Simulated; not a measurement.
Input (RPA@PBE/cc-pVTZ):

Input:
```yaml
crystal:
  periodic: [false, false, false]
  atoms:
    - {symbol: C, position_ang: [-0.08701136, -1.63727742, 0.02176407]}
    - {symbol: C, position_ang: [0.65262971, -0.51621581, 0.00122514]}
    - {symbol: C, position_ang: [0.01484235, 0.73074242, -0.00951478]}
    - {symbol: H, position_ang: [-1.18730815, -1.67235484, 0.03133492]}
    - {symbol: H, position_ang: [0.38144000, -2.62489794, 0.03057446]}
    - {symbol: N, position_ang: [-0.38241372, 1.83339395, -0.02039371]}
basis:
  gaussian:
    orbitals: cc-pVTZ
hamiltonian:
  xc: pbe
total_charge: -1
magnetization: {spin_polarized: false}
correlation: {method: rpa, electrons: outside_noble_gas}
```

Output:

```
Functional definition: PBE
integrals: 0.14 GiB planned
862 factors; integrals over basis functions are off by at most 1.4e-3 eV
mean field: 0.63 GiB planned
mean field evaluation 1: about -4623.3364 eV, gradient 4.3e1 eV
mean field evaluation 2: about -4623.3324 eV, gradient 4.3e1 eV
mean field evaluation 4: about -4627.1476 eV, gradient 1.7e1 eV
mean field evaluation 8: about -4627.7848 eV, gradient 3.7e-1 eV
mean field evaluation 16: about -4627.7848 eV, gradient 9.5e-5 eV
mean field -4627.78484904 eV, -170.0679563771 hartree, gradient 2.0e-6 eV, S^2 0.000000; 0 other end points of the search recorded, 0 dependent functions left out
4 core orbitals not correlated
reference -4603.14249510 eV, -169.1623665730 hartree; 10, 10 occupied and 134, 134 virtual orbitals, 862 factors
Total energy: -4631.62081569 eV, -170.2089255512 hartree
```

It need not be the lowest isomer of its formula. Whether it binds its extra electron was not tested at this geometry.
